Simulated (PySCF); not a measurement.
**spirohexane (C6H10): NMR shifts, electronic excitations and K edges in gas and solvents**

Aim: compute the NMR shifts, electronic excitations and K edges of spirohexane (C6H10) (`C1CC2(C1)CC2`), and see what a dielectric continuum does where one was used.

The runs use PySCF 2.14.0, with density-fitted response routines of our own; the level of theory stands in each step. All values are computed, except where a source is named. Atoms are numbered from 0 throughout.

## 1. Starting geometry

16 atoms, charge 0, multiplicity 1; geometry from: GFN2-xTB. The atoms were then displaced at random by about 0.01 Å, so the start is not that level's minimum.

Bonds of the start (Å): C0–C1 1.53, C1–C2 1.51, C2–C3 1.47, C2–C4 1.51, C4–C5 1.50, C3–C0 1.52, C5–C2 1.50, C0–H6 1.09, C0–H7 1.10, C1–H8 1.08, C1–H9 1.10, C3–H10 1.11, C3–H11 1.08, C4–H12 1.08, C4–H13 1.08, C5–H14 1.09, C5–H15 1.08.

## 2. Optimising the geometry at PBE0-D3(BJ)/def2-SVP

What the job is given:

```
{"job": {"xc": "PBE0", "basis": "def2-SVP", "d3": "d3bj", "grid": 1, "shake": 0.01, "kind": "geom"}, "charge": 0, "multiplicity": 1}
C     -1.777190     0.294970    -0.024270
C     -0.543630     1.200670     0.007340
C      0.292640    -0.057290    -0.004490
C     -0.886500    -0.942140    -0.038120
C      1.565880    -0.300050     0.765520
C      1.593470    -0.264930    -0.728840
H     -2.427250     0.414520     0.846460
H     -2.388490     0.452270    -0.927360
H     -0.405430     1.848440    -0.844030
H     -0.438600     1.811760     0.917150
H     -1.050190    -1.589730     0.845700
H     -1.001330    -1.552830    -0.926760
H      1.980590     0.548210     1.297280
H      1.675360    -1.241400     1.280510
H      1.734800    -1.215530    -1.247950
H      2.056820     0.590690    -1.207410
```

Command:

```console
OMP_NUM_THREADS=1 python probes_run.py task.json out
```

This one command runs all jobs of the session in turn.

The program printed:

```text
step   0  E = -234.15746321  max force = 0.042963
step   1  E = -234.16138204  max force = 0.003455
step   2  E = -234.16144113  max force = 0.001036
step   3  E = -234.16144656  max force = 0.000461
step   4  E = -234.16144658  max force = 0.000385
optimisation converged
```

Run time: 40 s. Hardware: 1 thread of Intel Xeon Platinum 8259CL at 2.50GHz, shared host; peak memory 0.59 GiB.

Along the way:

| step | energy from step 0 (eV) | largest force component (eV/Å) |
| --- | --- | --- |
| 0 | 0.0000 | 2.2092 |
| 1 | -0.1066 | 0.1777 |
| 2 | -0.1082 | 0.0533 |
| 3 | -0.1084 | 0.0237 |
| 4 | -0.1084 | 0.0198 |

Close pairs (by a distance rule), those that changed most:

| bond | before (Å) | after (Å) | change (Å) |
| --- | --- | --- | --- |
| C2–C3 | 1.475 | 1.528 | +0.053 |
| C0–C3 | 1.524 | 1.547 | +0.023 |
| C1–H8 | 1.079 | 1.101 | +0.022 |
| C1–C2 | 1.511 | 1.528 | +0.017 |
| C0–C1 | 1.531 | 1.548 | +0.017 |
| C3–H11 | 1.084 | 1.101 | +0.017 |
| C4–H13 | 1.079 | 1.094 | +0.016 |
| C2–C4 | 1.508 | 1.494 | -0.013 |

The next job starts from the end point, and lists it.

| at the end point | value |
| --- | --- |
| point group (found at 0.08 Å tolerance) | C2v |
| rotational constants (GHz, main isotopes) | 7.283, 2.953, 2.648 |
| dipole moment (D) | 0.16 |

## 3. Shielding tensors: PBE0/pcSseg-1 in chloroform

What the job is given:

```
{"job": {"kind": "nmr", "xc": "PBE0", "basis": "pcSseg-1", "solvent": "chloroform", "pop": true}, "charge": 0, "multiplicity": 1}
C     -1.478869     0.402452    -0.031959
C     -0.221004     1.303052     0.006621
C      0.645593     0.044529    -0.008783
C     -0.584951    -0.860733    -0.034777
C      1.912883    -0.183796     0.749330
C      1.924969    -0.157558    -0.753552
H     -2.136635     0.496463     0.843873
H     -2.096554     0.523709    -0.933414
H     -0.094124     1.959731    -0.867839
H     -0.119788     1.915139     0.916392
H     -0.696626    -1.506354     0.850331
H     -0.674323    -1.489435    -0.934355
H      2.349010     0.665796     1.284036
H      2.043042    -1.147401     1.251442
H      2.062658    -1.103364    -1.286815
H      2.369746     0.709597    -1.251588
```

Level: GIAO PBE0/pcSseg-1 NMR shielding, non-relativistic, IEF-PCM chloroform.

The program printed:

```text
coarse grid: 12720 points
cycle   1  E = -234.2073598999  dE =  7.597e-01  |g| = 3.570e-01  |ddm| = 3.489e+00
cycle   2  E = -234.2020013301  dE =  5.359e-03  |g| = 4.012e-01  |ddm| = 7.217e-01
cycle   3  E = -234.2447490177  dE = -4.275e-02  |g| = 3.475e-02  |ddm| = 3.959e-01
cycle   4  E = -234.2449085938  dE = -1.596e-04  |g| = 2.164e-02  |ddm| = 4.390e-02
cycle   5  E = -234.2450144167  dE = -1.058e-04  |g| = 3.129e-03  |ddm| = 1.834e-02
cycle   6  E = -234.2450165729  dE = -2.156e-06  |g| = 6.319e-04  |ddm| = 2.811e-03
final grid: 120968 points
cycle   7  E = -234.2829995433  dE = -3.435e-05  |g| = 7.818e-03  |ddm| = 3.141e-02
cycle   8  E = -234.2829931908  dE =  6.352e-06  |g| = 9.352e-03  |ddm| = 1.638e-02
cycle   9  E = -234.2830159700  dE = -2.278e-05  |g| = 6.427e-04  |ddm| = 8.781e-03
cycle  10  E = -234.2830160574  dE = -8.735e-08  |g| = 1.621e-04  |ddm| = 5.853e-04
cycle  11  E = -234.2830160634  dE = -6.058e-09  |g| = 2.554e-05  |ddm| = 1.542e-04
cycle  12  E = -234.2830160636  dE = -1.203e-10  |g| = 1.235e-05  |ddm| = 2.980e-05
converged SCF energy = -234.2830160636

GIAO shielding tensors (ppm)
atom      isotropic    diamagn.    paramagn.     s11        s22        s33       span
  0 C      169.517     250.190     -80.673    162.673    164.284    181.594     18.920
  1 C      153.443     246.943     -93.500    136.404    144.413    179.511     43.107
  2 C      168.219     249.791     -81.573    133.958    148.864    221.834     87.876
  3 C      153.426     246.226     -92.800    136.409    144.351    179.517     43.108
  4 C      168.159     252.041     -83.882    134.637    172.859    196.982     62.345
  5 C      168.010     252.152     -84.142    134.532    172.755    196.744     62.211
  6 H       29.267      29.778      -0.511     25.805     26.513     35.481      9.676
  7 H       29.246      29.788      -0.542     25.818     26.513     35.407      9.589
  8 H       29.150      30.406      -1.255     25.532     27.183     34.737      9.205
  9 H       29.123      30.409      -1.287     25.501     27.199     34.669      9.168
 10 H       29.123      30.511      -1.388     25.503     27.196     34.670      9.167
 11 H       29.146      30.507      -1.361     25.527     27.182     34.731      9.205
 12 H       30.864      30.542       0.322     25.921     27.490     39.180     13.259
 13 H       30.861      30.633       0.229     25.924     27.490     39.171     13.247
 14 H       30.849      30.643       0.206     25.915     27.478     39.154     13.239
 15 H       30.848      30.555       0.293     25.913     27.475     39.158     13.245
```

It took 23 s on 1 thread of Intel Xeon Platinum 8259CL at 2.50GHz, shared host; peak memory 0.84 GiB.

Shifts follow as δ = σ(reference) − σ, with reference shieldings (ppm) from runs at the same level and on the same kind of geometry: 1H TMS 31.25, 13C TMS 185.2. The references are single molecules in the same continuum. Atoms listed in one row are averaged.

| atoms | environment | σ (ppm) | δ (ppm) |
| --- | --- | --- | --- |
| C1, C3 | sp3 CH2 in a ring | 153.4 | 31.7 |
| C4, C5 | three-membered-ring carbon | 168.1 | 17.1 |
| C2 | three-membered-ring carbon | 168.2 | 16.9 |
| C0 | sp3 CH2 in a ring | 169.5 | 15.6 |
| H8, H9, H10, H11 | hydrogen on an sp3 CH2 in a ring | 29.14 | 2.11 |
| H6, H7 | hydrogen on an sp3 CH2 in a ring | 29.26 | 1.99 |
| H12, H13, H14, H15 | hydrogen on a three-membered-ring carbon | 30.86 | 0.39 |

Charges from the same density, by scheme (e):

| atoms | Mulliken | IAO | Hirshfeld | ESP fit |
| --- | --- | --- | --- | --- |
| C0 | -0.26 | -0.26 | -0.07 | -0.36 |
| C1, C3 | -0.10 | -0.27 | -0.07 | -0.02 |
| C2 | -0.44 | 0.01 | 0.01 | 0.25 |
| C4, C5 | -0.17 | -0.30 | -0.10 | -0.36 |

Mayer bond orders: C0–C1 1.05, C1–C2 0.99, C2–C3 0.99, C2–C4 0.92, C4–C5 0.98, C3–C0 1.05, C5–C2 0.92.

Ring of atoms C0, C1, C2, C3: NICS(0) 1.5, NICS(1) 1.0, NICS(1)zz 4.3 ppm (means of both faces).

Ring of atoms C2, C4, C5: NICS(0) -43.8, NICS(1) -8.8, NICS(1)zz -20.8 ppm (means of both faces).

In rings of three or four atoms NICS is ruled by the nearby σ bonds, so it says little on aromaticity.

## 4. NMR shieldings: PBE0/pcSseg-1 in methanol

The job, as its differences from that of step 3:

```diff
@@ -1,2 +1,2 @@
-{"job": {"kind": "nmr", "xc": "PBE0", "basis": "pcSseg-1", "solvent": "chloroform", "pop": true}, "charge": 0, "multiplicity": 1}
+{"job": {"kind": "nmr", "xc": "PBE0", "basis": "pcSseg-1", "solvent": "methanol", "pop": false}, "charge": 0, "multiplicity": 1}
 C     -1.478869     0.402452    -0.031959
```

Method: GIAO PBE0/pcSseg-1 NMR shielding, non-relativistic, IEF-PCM methanol.

The program printed:

```text
coarse grid: 12720 points
cycle   1  E = -234.2082745802  dE =  7.588e-01  |g| = 3.548e-01  |ddm| = 3.489e+00
cycle   2  E = -234.2039961862  dE =  4.278e-03  |g| = 3.939e-01  |ddm| = 7.095e-01
cycle   3  E = -234.2452347926  dE = -4.124e-02  |g| = 3.281e-02  |ddm| = 3.831e-01
cycle   4  E = -234.2453738544  dE = -1.391e-04  |g| = 2.079e-02  |ddm| = 4.128e-02
cycle   5  E = -234.2454714373  dE = -9.758e-05  |g| = 3.073e-03  |ddm| = 1.730e-02
cycle   6  E = -234.2454735290  dE = -2.092e-06  |g| = 5.592e-04  |ddm| = 2.671e-03
final grid: 120968 points
cycle   7  E = -234.2834513653  dE = -3.460e-05  |g| = 7.754e-03  |ddm| = 3.139e-02
cycle   8  E = -234.2834456587  dE =  5.707e-06  |g| = 9.164e-03  |ddm| = 1.604e-02
cycle   9  E = -234.2834675640  dE = -2.191e-05  |g| = 6.069e-04  |ddm| = 8.484e-03
cycle  10  E = -234.2834676412  dE = -7.725e-08  |g| = 1.619e-04  |ddm| = 5.494e-04
cycle  11  E = -234.2834676473  dE = -6.068e-09  |g| = 2.342e-05  |ddm| = 1.513e-04
cycle  12  E = -234.2834676474  dE = -1.011e-10  |g| = 1.138e-05  |ddm| = 2.759e-05
converged SCF energy = -234.2834676474

GIAO shielding tensors (ppm)
atom      isotropic    diamagn.    paramagn.     s11        s22        s33       span
  0 C      169.705     250.314     -80.609    162.861    164.450    181.805     18.944
  1 C      153.610     247.011     -93.401    136.437    144.686    179.707     43.270
  2 C      168.274     249.765     -81.491    133.931    148.883    222.009     88.078
  3 C      153.593     246.294     -92.701    136.442    144.624    179.713     43.271
  4 C      168.524     252.178     -83.655    135.054    173.127    197.390     62.335
  5 C      168.375     252.288     -83.913    134.952    173.023    197.151     62.200
  6 H       29.257      29.777      -0.520     25.787     26.499     35.485      9.698
  7 H       29.236      29.788      -0.551     25.799     26.499     35.410      9.611
  8 H       29.135      30.400      -1.265     25.503     27.166     34.735      9.232
  9 H       29.107      30.404      -1.296     25.472     27.183     34.667      9.195
 10 H       29.108      30.506      -1.399     25.474     27.180     34.668      9.194
 11 H       29.131      30.502      -1.371     25.498     27.165     34.730      9.232
 12 H       30.848      30.533       0.315     25.897     27.442     39.205     13.307
 13 H       30.846      30.627       0.219     25.900     27.443     39.196     13.295
 14 H       30.834      30.637       0.197     25.891     27.431     39.179     13.287
 15 H       30.833      30.546       0.287     25.889     27.427     39.182     13.293
```

It took 22 s on 1 thread of Intel Xeon Platinum 8259CL at 2.50GHz, shared host; peak memory 0.84 GiB.

This run: δ C1 31.9, C2 17.2, C4 17.0, C0 15.8, H8 2.12, H6 1.99 ppm (means over like atoms).

## 5. TDDFT and polarisability: B3LYP/def2-SVPD

The job, as its differences from that of step 4:

```diff
@@ -1,2 +1,2 @@
-{"job": {"kind": "nmr", "xc": "PBE0", "basis": "pcSseg-1", "solvent": "methanol", "pop": false}, "charge": 0, "multiplicity": 1}
+{"job": {"kind": "uv", "xc": "B3LYP", "basis": "def2-SVPD", "dynamic": true, "nstates": 6, "ntriplets": 0}, "charge": 0, "multiplicity": 1}
 C     -1.478869     0.402452    -0.031959
```

Level: TDDFT B3LYP/def2-SVPD, vertical, gas phase, core orbitals frozen in the response.

The program printed:

```text
coarse grid: 12720 points
cycle   1  E = -234.3453440059  dE =  6.534e-01  |g| = 4.054e-01  |ddm| = 9.637e+00
cycle   2  E = -234.3198833371  dE =  2.546e-02  |g| = 5.180e-01  |ddm| = 2.063e+00
cycle   3  E = -234.3939032490  dE = -7.402e-02  |g| = 5.006e-02  |ddm| = 1.199e+00
cycle   4  E = -234.3942973012  dE = -3.941e-04  |g| = 2.867e-02  |ddm| = 2.075e-01
cycle   5  E = -234.3944886435  dE = -1.913e-04  |g| = 3.998e-03  |ddm| = 6.727e-02
cycle   6  E = -234.3944922087  dE = -3.565e-06  |g| = 1.206e-03  |ddm| = 1.273e-02
final grid: 120968 points
cycle   7  E = -234.4442080813  dE = -5.131e-05  |g| = 5.438e-03  |ddm| = 3.509e-01
cycle   8  E = -234.4442024674  dE =  5.614e-06  |g| = 7.133e-03  |ddm| = 3.016e-02
cycle   9  E = -234.4442161472  dE = -1.368e-05  |g| = 4.845e-04  |ddm| = 1.539e-02
cycle  10  E = -234.4442161940  dE = -4.677e-08  |g| = 1.884e-04  |ddm| = 1.625e-03
cycle  11  E = -234.4442162021  dE = -8.181e-09  |g| = 3.165e-05  |ddm| = 4.809e-04
cycle  12  E = -234.4442162024  dE = -2.173e-10  |g| = 1.292e-05  |ddm| = 8.786e-05
converged SCF energy = -234.4442162024

Static polarisability (au): isotropic 68.487, principal 63.025 65.818 76.617

Singlet excitations
state   eV       nm        f      main configurations
  1   7.0960    174.7   0.02776   H->L 0.97
  2   7.3193    169.4   0.00064   H-1->L 0.93
  3   7.3679    168.3   0.00367   H->L+1 0.97
  4   7.6162    162.8   0.02022   H-1->L+1 0.88
  5   7.6448    162.2   0.00365   H->L+2 0.90
  6   7.8063    158.8   0.00000   H->L+3 0.97
```

Wall time 34 s (1 thread of Intel Xeon Platinum 8259CL at 2.50GHz, shared host); peak memory 0.85 GiB.

Frontier orbitals and where they lie:

| orbital | eV | atoms |
| --- | --- | --- |
| HOMO−3 | -9.46 | C0 25 %, C3 20 %, C1 20 % |
| HOMO−2 | -8.38 | C3 23 %, C1 23 %, C2 18 % |
| HOMO−1 | -7.57 | C5 24 %, C4 24 %, C2 13 % |
| HOMO | -7.35 | C2 26 %, C4 17 %, C5 16 % |
| LUMO | 0.64 | C3 11 %, C1 11 %, C0 11 % |
| LUMO+1 | 0.92 | C0 15 %, H6 10 %, H7 10 % |
| LUMO+2 | 1.17 | C5 12 %, C4 11 %, H14 8 % |

With each of the 6 states as a Gaussian band of 0.4 eV half-width at 1/e, the curve within the window shown has maxima at 170 nm (ε 1,500) L/(mol cm). Beyond the last state computed it falls off for lack of states. The curve at chosen wavelengths:

```json
{"nm": "153", "ε (L/mol/cm)": "229"}
{"nm": "154", "ε (L/mol/cm)": "312"}
{"nm": "156", "ε (L/mol/cm)": "522"}
{"nm": "157", "ε (L/mol/cm)": "642"}
{"nm": "159", "ε (L/mol/cm)": "892"}
{"nm": "160", "ε (L/mol/cm)": "1012"}
{"nm": "162", "ε (L/mol/cm)": "1218"}
{"nm": "163", "ε (L/mol/cm)": "1301"}
{"nm": "165", "ε (L/mol/cm)": "1425"}
{"nm": "166", "ε (L/mol/cm)": "1468"}
{"nm": "168", "ε (L/mol/cm)": "1525"}
{"nm": "169", "ε (L/mol/cm)": "1540"}
{"nm": "171", "ε (L/mol/cm)": "1541"}
{"nm": "172", "ε (L/mol/cm)": "1525"}
{"nm": "174", "ε (L/mol/cm)": "1453"}
{"nm": "175", "ε (L/mol/cm)": "1396"}
{"nm": "177", "ε (L/mol/cm)": "1241"}
{"nm": "178", "ε (L/mol/cm)": "1148"}
{"nm": "180", "ε (L/mol/cm)": "941"}
{"nm": "181", "ε (L/mol/cm)": "834"}
{"nm": "183", "ε (L/mol/cm)": "627"}
{"nm": "184", "ε (L/mol/cm)": "533"}
{"nm": "186", "ε (L/mol/cm)": "369"}
{"nm": "187", "ε (L/mol/cm)": "301"}
{"nm": "189", "ε (L/mol/cm)": "193"}
{"nm": "190", "ε (L/mol/cm)": "152"}
```

Further results of this job:

| property | computed |
| --- | --- |
| dipole moment (D) | 0.14 |
| polarisability (Å³) | 10.15 |
| HOMO–LUMO gap (eV) | 8.00 |
| −ε(HOMO) (eV) | 7.35 |
| C6 with itself (au) | 2029 |

(Continued in part 2 of 2.)
